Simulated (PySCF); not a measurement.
Static polarisabilities and like-pair C6 coefficients by linear response at CAM-B3LYP/def2-SVPD (PySCF, frozen core in the response, non-relativistic, gas phase), PBE0-D3(BJ)/def2-SVP geometries, one conformer each; atomic units unless stated. Spin–orbit coupling is left out although an atom past zinc is present.

```csv
label,species,α,C6
P,`CCc1cccc(O)c1`,98.2,3753
Q,`CN(C)[C@@]12C=C[C@H]3[C@@H]1[C@H]32`,92.5,3696
R,`[NH3+][O-]`,20.2,178.4
S,`[GeH]([GeH3])([GeH3])[C](=O)O`,121.8,4717
T,`CC[C@@H](C(=O)C=C)C#C`,97.2,3787
U,`CC1=CC=C(CN)C=C1`,103.1,4087
```

Estimate the unlike-pair coefficients by the rule C6(AB) = 2·C6(AA)·C6(BB) / [C6(AA)·αB/αA + C6(BB)·αA/αB], and compare with the geometric mean, for PT, QR, QU, RS, RT, RU, ST and SU.

| pair | combination rule | geometric mean | ratio |
| --- | --- | --- | --- |
| PT | 3770 | 3770 | 1.000 |
| QR | 811.9 | 811.9 | 1.000 |
| QU | 3880 | 3886 | 0.998 |
| RS | 905.9 | 917.2 | 0.988 |
| RT | 821.1 | 821.9 | 0.999 |
| RU | 852 | 853.8 | 0.998 |
| ST | 4198 | 4226 | 0.993 |
| SU | 4371 | 4390 | 0.996 |

The rule is exact for one-pole polarisabilities and never exceeds the geometric mean; the two meet where both partners have the same effective excitation energy. These unlike-pair values are estimates, not computed integrals.

Timing: 6 timed runs behind this (TDDFT CAM-B3LYP/def2-SVPD; inputs of 5 to 20 atoms) needed 8.1 s to 3.4 min of wall time each (median 2.2 min), on one thread of AMD EPYC 9R45 (where recorded). Some hosts were shared with other jobs, which can slow a run.
